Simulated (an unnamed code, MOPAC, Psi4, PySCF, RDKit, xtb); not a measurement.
Dimer: CH4O (SMILES CO) (first 6 atoms) with CH4O (SMILES CO); geometry from B3LYP-D3(BJ)/def2-TZVP, rigid monomers moved along the line of their centres of mass till O2···H12 is 1.71 Å.
(charge 0, multiplicity 1):
```
atom    x (Å)    y (Å)    z (Å)
----  -------  -------  -------
C      0.3047  -0.5928  -0.1516
O     -0.6332   0.2390   0.5350
H      0.0647  -1.6530  -0.0359
H      1.2762  -0.4058   0.3010
H      0.3547  -0.3419  -1.2145
H     -1.5125   0.0886   0.1731
C      0.4730   0.4840   3.7327
O     -0.2173  -0.5447   3.0500
H      1.3828   0.7971   3.2052
H      0.7643   0.0933   4.7081
H     -0.1533   1.3702   3.8925
H     -0.4675  -0.2157   2.1717
```

| level | interaction energy (meV) | cost |
|---|---|---|
| UFF | 3782.1 | - |
| PM3 | -73.3 | - |
| PM6 | -120.6 | - |
| PM7 | -254.2 | - |
| GFN2-xTB | -168.8 | - |
| HF/STO-3G (no counterpoise) | -239.6 | - |
| r2SCAN/def2-TZVPPD | -219.6 | ×1 |
| r2SCAN-D3(BJ)/def2-TZVPPD | -238.3 | ×1 |
| r2SCAN-D4/def2-TZVPPD | -236.7 | ×1 |
| B3LYP/def2-TZVPPD | -151.2 | ×1 |
| B3LYP-D4/def2-TZVPPD | -223.9 | ×1 |
| PBE0/def2-TZVPPD | -190.2 | ×1 |
| PBE0-D3(BJ)/def2-TZVPPD | -233.8 | ×1 |
| PBE0-D4/def2-TZVPPD | -233.9 | ×1 |
| wB97X-V/def2-TZVPPD | -213.2 | ×3 |
| MP2/6-31G* (no counterpoise) | -307.9 | - |
| SCS-MP2/aug-cc-pVDZ | -135.9 | - |
| CCSD/aug-cc-pVDZ | -150.2 | - |
| CCSD(T)/aug-cc-pVDZ | -169.2 | ×10 |
| SAPT0/jun-cc-pV(D+d)Z | -220.7 | - |

The rows run from -307.9 (MP2/6-31G* (no counterpoise)) to 3782.1 meV (UFF). The dispersion term adds -18.7 in r2SCAN-D3(BJ), -17.1 in r2SCAN-D4, -72.7 in B3LYP-D4. The 4 functionals in def2-TZVPPD without D3 or D4 span 68.3, from r2SCAN to B3LYP.

Monomers are frozen at their geometry in the pair; levels with a basis set take the counterpoise correction. Rows marked so take none. RDKit's UFF carries no charges.

Cores are frozen in the correlated methods. Rows in 6-31G*, STO-3G carry no dispersion term and start afresh at each structure (6-31G* with six Cartesian d functions). MP2/6-31G* freezes PySCF's default core. The state that PM3, PM6, PM7 reach isn't checked; PM7 holds dispersion and hydrogen-bond terms.

Run with the unnamed code (Gaussian basis) for Hartree–Fock, density functionals and correlated methods; MOPAC for PM3, PM6, PM7 (differences of heats of formation); Psi4 for SAPT; PySCF for 6-31G* rows, STO-3G rows, the dispersion terms; RDKit for the force fields; xtb for the GFN methods. Values without a source in brackets are computed.

Costs are rough ratios of core time to PBE/def2-TZVPPD (about 11 s over the structures, on one shared machine); a dash marks a level with no comparable run of its own.

The unnamed code is a first-principles code.
